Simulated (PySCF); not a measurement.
Question: Write Cartesian coordinates for `Nc1ccoc1` as optimised with CAM-B3LYP/6-31G*.

Answer: 
```
atom  x, y, z in Å
N1     1.6505    0.0208    0.3783
C2     0.2640   -0.0126    0.1808
C3    -0.5391    1.0861   -0.2773
C4    -1.8208    0.6474   -0.2566
O5    -1.8886   -0.6263    0.1776
C6    -0.6070   -1.0245    0.4392
H7     2.0662   -0.9003    0.4435
H8     2.1343    0.5604   -0.3289
H9    -0.1919    2.0675   -0.5681
H10   -2.7610    1.1116   -0.5120
H11   -0.4874   -2.0317    0.8053
```

Any rigid rotation of these coordinates is as good. Atoms count from 1 in this order. The 5-membered ring C2–C3–C4–O5–C6 has internal angles of 105.8° to 111.0° (sum 540°, against 540° for a flat polygon); it is planar, 0.00 Å rms from its mean plane, widest ring torsion 0°. N1 (aniline-type nitrogen) is pyramidal (angles 113.2°, 112.8° and 109.5°, sum 335.4°, 0.33 Å off the plane of its three neighbours). The C–C distances run from 1.355 Å (C3–C4, aromatic) to 1.436 Å (C2–C3, aromatic), a spread of 0.081 Å. O5 (furan-type oxygen) is bent (angle 106.8°).

Bonds between heavy atoms (Å): N1–C2 1.401, C2–C3 1.436, C3–C4 1.355, C4–O5 1.347, O5–C6 1.367, C2–C6 1.360.

The calculation used CAM-B3LYP/6-31G* geometry optimisation, gas phase in PySCF.

Stationary, but not proved a minimum.

Time and hardware: the CAM-B3LYP/6-31G* geometry optimisation behind this (11 atoms in its input) needed 26 s of wall time on one thread of Arm Neoverse V1, with a peak memory of 0.51 GiB. The host was shared with other jobs.
